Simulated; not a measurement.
# [H···H···Si], triplet along the distance H1-H2

Starting geometry:

```yaml
atoms:
  - { symbol: H, position_ang: [0.0000, 0.0000, -1.0840] }
  - { symbol: H, position_ang: [0.0000, 0.0000, -0.3390] }
  - { symbol: Si, position_ang: [0.0000, 0.0000, 1.4230] }
```

From there H2 is moved from one fragment to the other while all else, the fragments' distance too, stays fixed; atoms are numbered as listed. Energies are in kcal/mol, counted from the starting geometry at the same level.

Basis cc-pVTZ. Correlated methods freeze the noble-gas cores. R marks a restricted (for open shells ROHF) determinant, U an unrestricted one. Active spaces: valence = (6e, 6o) chosen from the atoms' valence shells.

Unrestricted rows (U) aren't spin-pure: their determinants' ⟨S²⟩ exceeds S(S+1) by up to 0.27, so they mix in states of higher spin. Coupled cluster chose its determinant by trial CCSD, here up to 0.40 eV above the lowest Hartree–Fock solution of its kind. Runs in a small pair space aren't shown, since their orbitals change along the scan. A value is left out where its run failed or describes another state than the reference as far as symmetry and spin tell, or, spin-broken singlets apart, can't be checked.

Full CI is exact within this basis and frozen core; it isn't the basis-set limit. The frozen core follows each run's orbitals, which can shift R against U totals by a few meV.

```csv
distance H1-H2 (Å),full CI,unpaired electrons (full CI),error RCCSD,error BCCD(T),error UCCSDT,error UCCSDT(Q),error NEVPT2 (valence space),error MRCISD (valence space)
0.693,0.3,2.05,-0.1,0.0,0.0,0.0,0.2,0.0
0.745,0.0,2.06,0.0,0.0,0.0,0.0,0.0,0.0
0.791,1.7,2.06,0.1,0.0,0.0,0.0,-0.1,0.0
0.837,4.8,2.07,0.3,0.1,0.0,0.0,-0.3,0.0
0.883,8.9,2.07,0.5,0.1,0.0,0.0,-0.5,0.0
0.929,14.0,2.09,0.7,0.1,0.0,0.0,-0.7,0.0
0.975,19.8,2.10,1.0,0.2,0.1,0.0,-1.0,-0.1
1.021,26.2,2.12,1.3,0.3,0.1,0.0,-1.3,-0.2
1.067,33.3,2.15,1.6,0.3,–,–,-1.7,-0.3
```

Unpaired electrons are Σ n²(2−n)² over natural occupations. Errors are those of relative energies. In total energy the starting point itself misses full CI by: RCCSD 3.1, BCCD(T) 0.7, UCCSDT 0.1, UCCSDT(Q) 0.0, NEVPT2 (valence space) 16.7, MRCISD (valence space) 4.5 kcal/mol.

Spread of the error over the points with a reference, to 1.067 Å (largest less smallest): UCCSDT(Q) 0.0 (8 of 9 points), UCCSDT 0.1 (8 of 9 points), MRCISD (valence space) 0.3, BCCD(T) 0.4, RCCSD 1.7, NEVPT2 (valence space) 1.8 kcal/mol.

Run times: 189 timed runs behind this (inputs of 3 atoms) needed 0.58 to 59 s of wall time each (median 2.5 s), on 1 to 2 threads of AMD EPYC 7R13, plus one NVIDIA H100 GPU for 18 of the runs. For example: BCCD(T)/cc-pVTZ (9 runs), 2 to 4.3 s each on one thread; CCSD(T)/cc-pVTZ (18 runs), 1.8 to 12 s each on one thread; CCSDT(Q)/cc-pVTZ (18 runs), 20 to 37 s each on one thread. Launch command of the longest: `dft run in.yaml --threads 2 --pin off --events-out ev --progress --plain --max-ram 34560MiB --backend cuda --devices 0, --max-vram 37GiB`. The times give a sense of scale, and aren't a controlled comparison. The hosts and some GPUs were shared, and the program was a development build.
